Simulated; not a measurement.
in.yaml

```yaml
crystal:
  periodic: [false, false, false]
  atoms:
    - {symbol: C, position_ang: [0.089692, -0.299416, 1.641324]}
    - {symbol: O, position_ang: [-0.075182, 0.371072, 0.550426]}
    - {symbol: Si, position_ang: [0.001438, -0.086366, -1.110523]}
    - {symbol: H, position_ang: [0.084547, 0.084215, 2.648633]}
basis:
  gaussian: {orbitals: cc-pVDZ}
magnetization: {spin_polarized: false, initial_magnetization: 3}
hamiltonian: {xc: pbe0}
correlation: {method: sc_nevpt2, electrons: outside_noble_gas, active_space: {window: {electrons: 5, orbitals: 5}}}
scf: {omitted_lower_state_checks: [cluster_reference]}
```

```sh
$ dft run in.yaml --threads 1 --pin off --events-out ev --progress --plain --max-ram 2393MiB
```

Question: How does this run end?

Answer: Refused. The input was made wrong on purpose (active space on a functional), so the run isn't a sound calculation of what was asked.
```
Error: invalid value for `correlation.active_space`: it starts from restricted Hartree–Fock orbitals; set hamiltonian.xc: hf without magnetization.spin_polarized
```

Time and hardware: the calculation behind this (4 atoms in its input) lasted 0.03 s of wall time on one thread of Arm Neoverse V1. The host was shared with other jobs. The program was a development build.
